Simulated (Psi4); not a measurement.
# C2H3Al (SMILES C#[C][AlH2]): B2PLYP/def2-TZVP (density fitting for correlation)

What is the energy change on altering one bond length of C2H3Al at B2PLYP/def2-TZVP (density fitting for correlation)? 

The calculation is run with Psi4 1.11.

2 further runs of the same task are left out: 1 that didn't finish, 1 set aside as unsound or not needed. Runs told in other sessions of the task aren't counted.

**1. The system as given**

C2H3Al: 6 atoms, total charge 0, spin state singlet. SMILES: `C#[C][AlH2]`. The shape is that of a PBE0-D4/def2-TZVP optimisation.

Bond lengths: C1–C2 1.211 Å, C2–Al3 1.906 Å, C1–H4 1.067 Å, Al3–H5 1.580 Å, Al3–H6 1.580 Å. Angles: C1–C2–Al3 179.9°, C2–C1–H4 180.0°, C2–Al3–H5 118.8°, C2–Al3–H6 118.8°, H5–Al3–H6 122.4°.

**2. The energy at B2PLYP/def2-TZVP (density fitting for correlation)**

calc.py

```python
import psi4

psi4.set_memory(2200000000)
psi4.set_num_threads(1)
psi4.core.set_output_file('run.log', False)

geom = psi4.geometry("""
0 1
C     -1.49817487    -3.09461550    -0.56332736
C     -0.50285612    -1.06618348    -0.20068891
Al     1.06731732     2.12443011     0.36849659
H     -2.37538574    -4.88135155    -0.88325799
H      2.56379143     3.41038874    -1.87177373
H      0.82505443     3.38638922     3.06324605
units bohr
symmetry c1
no_reorient
no_com
""")

psi4.set_options({
    'basis': 'def2-TZVP',
    'reference': 'rks',
    'puream': True,
    'e_convergence': 1e-09,
    'd_convergence': 1e-08,
    'scf_type': 'pk',
    'dft_radial_points': 99,
    'dft_spherical_points': 590,
    'num_frozen_docc': 7,
})

result, w = psi4.energy("b2plyp", return_wfn=True)
print(f'total energy {result:.8f} hartree = {result * 27.211386:.5f} eV')
```

On the command line:

```
python calc.py
```

run.log:

```text
[...]
  Running in c1 symmetry.
[...]
  Nuclear repulsion =   69.410462205534458
[...]
  Multiplicity = 1
[...]
  Nalpha       = 14
  Nbeta        = 14
[...]
    Number of basis functions: 117
[...]
   @RKS iter   1:  -319.94304938152601   -8.53605e-01   4.67905e-03 DIIS/ADIIS
[...]
   @RKS iter  10:  -320.09266892439308   -1.78545e-10   7.29918e-09 DIIS
[...]
    Orbital Energies [Eh]
    ---------------------
    Doubly Occupied:
       1A    -57.057145     2A    -10.624495     3A    -10.598477
       4A     -4.454165     5A     -2.912377     6A     -2.906521
       7A     -2.905781     8A     -0.859504     9A     -0.628307
      10A     -0.519801    11A     -0.409348    12A     -0.371781
      13A     -0.342698    14A     -0.332297
[...]
  @RKS Final Energy:  -320.09266892439308
   => Energetics <=
    Nuclear Repulsion Energy =             69.4104622055344578
    One-Electron Energy =                -578.6841775300108566
    Two-Electron Energy =                 203.7854631706984208
    DFT Exchange-Correlation Energy =     -14.6044167706151296
    Empirical Dispersion Energy =           0.0000000000000000
    VV10 Nonlocal Energy =                  0.0000000000000000
    Total Energy =                       -320.0926689243930241
[...]
 Multipole Moments:
 ------------------------------------------------------------------------------------
     Multipole            Electronic (a.u.)      Nuclear  (a.u.)        Total (a.u.)
 ------------------------------------------------------------------------------------
 L = 1.  Multiply by 2.5417464519 to convert [e a0] to [Debye]
 Dipole X            :         -2.9774863            2.8823993           -0.0950869
 Dipole Y            :         -4.7623946            4.5682240           -0.1941706
 Dipole Z            :         -0.5495336            0.5145724           -0.0349613
 Magnitude           :                                                    0.2190115
[...]
```

The script printed:

```text
total energy -320.21767576 hartree = -8713.56678 eV
```

It took 19 s on 1 thread of AMD EPYC 7R43 (Zen 3), shared host; peak memory 0.73 GiB.

**3. The distorted shape, same level**

input.dat

```
memory 2200 MB

molecule m {
  0 1
  C     -1.424834    -2.925668    -0.528378
  C     -0.266100    -0.564200    -0.106200
  Al     0.564800     1.124200     0.195000
  H     -1.889034    -3.871168    -0.697678
  H      1.356700     1.804700    -0.990500
  H      0.436600     1.792000     1.621000
  units angstrom
  symmetry c1
}

set basis def2-TZVP
set puream true
set e_convergence 1e-09
set d_convergence 1e-08
set scf_type pk
set dft_radial_points 99
set dft_spherical_points 590
set num_frozen_docc 7

energy("b2plyp")
```

On the command line:

```
psi4 -n 1 input.dat output.dat
```

output.dat:

```text
[...]
  Running in c1 symmetry.
[...]
  Nuclear repulsion =   55.217807340470188
[...]
  Multiplicity = 1
[...]
  Nalpha       = 14
  Nbeta        = 14
[...]
    Number of basis functions: 117
[...]
   @RKS iter   1:  -318.90750991565687   -5.66936e-01   8.12784e-03 ADIIS/DIIS
[...]
   @RKS iter  26:  -319.58578609035703   -3.80851e-11   4.56585e-09 DIIS
[...]
    Orbital Energies [Eh]
    ---------------------
    Doubly Occupied:
       1A    -57.095348     2A    -10.758361     3A    -10.720597
       4A     -4.489790     5A     -2.946063     6A     -2.944510
       7A     -2.940943     8A     -0.726332     9A     -0.682955
      10A     -0.471556    11A     -0.386953    12A     -0.379885
      13A     -0.296280    14A     -0.231416
[...]
  @RKS Final Energy:  -319.58578609035703
   => Energetics <=
    Nuclear Repulsion Energy =             55.2178073404701877
    One-Electron Energy =                -549.1151859572255489
    Two-Electron Energy =                 188.7284303955321718
    DFT Exchange-Correlation Energy =     -14.4168378691338273
    Empirical Dispersion Energy =           0.0000000000000000
    VV10 Nonlocal Energy =                  0.0000000000000000
    Total Energy =                       -319.5857860903570327
[...]
 Multipole Moments:
 ------------------------------------------------------------------------------------
     Multipole            Electronic (a.u.)      Nuclear  (a.u.)        Total (a.u.)
 ------------------------------------------------------------------------------------
 L = 1.  Multiply by 2.5417464519 to convert [e a0] to [Debye]
 Dipole X            :          0.5770175           -0.4338506            0.1431670
 Dipole Y            :          1.1739339           -0.8872623            0.2866717
 Dipole Z            :          0.2109003           -0.1593133            0.0515870
 Magnitude           :                                                    0.3245592
[...]
```

Run time: 38 s. Hardware: 1 thread of AMD EPYC 7R43 (Zen 3), shared host; peak memory 0.73 GiB.

**4. Outcome**

At B2PLYP/def2-TZVP (density fitting for correlation), 7 core orbitals frozen:

```
                                                         quantity          value
                                        first shape: total energy  -320.21768 Eh
                   first shape: HOMO energy (SCF part's orbitals)       -9.04 eV
                   first shape: LUMO energy (SCF part's orbitals)       -0.80 eV
                 first shape: HOMO–LUMO gap (SCF part's orbitals)        8.24 eV
                                    distorted shape: total energy  -319.74382 Eh
               distorted shape: HOMO energy (SCF part's orbitals)       -6.30 eV
               distorted shape: LUMO energy (SCF part's orbitals)       -3.44 eV
             distorted shape: HOMO–LUMO gap (SCF part's orbitals)        2.85 eV
energy change with the C1–C2 bond stretched from 1.211 to 2.664 Å      12.894 eV
```

**Reading.** One bond (distorted shape) is far stretched, which a spin-restricted single reference describes badly; perturbation theory on it can break down and give far too much correlation. With the C1–C2 bond stretched from 1.211 to 2.664 Å the energy rises by 12.89 eV (297 kcal/mol). The first shape isn't relaxed at this level, so the change isn't measured from a minimum. A restricted reference can't describe the breaking bond well at this length. With no_com the log's rotational constants are taken about the origin, not the centre of mass, so they aren't the molecule's.
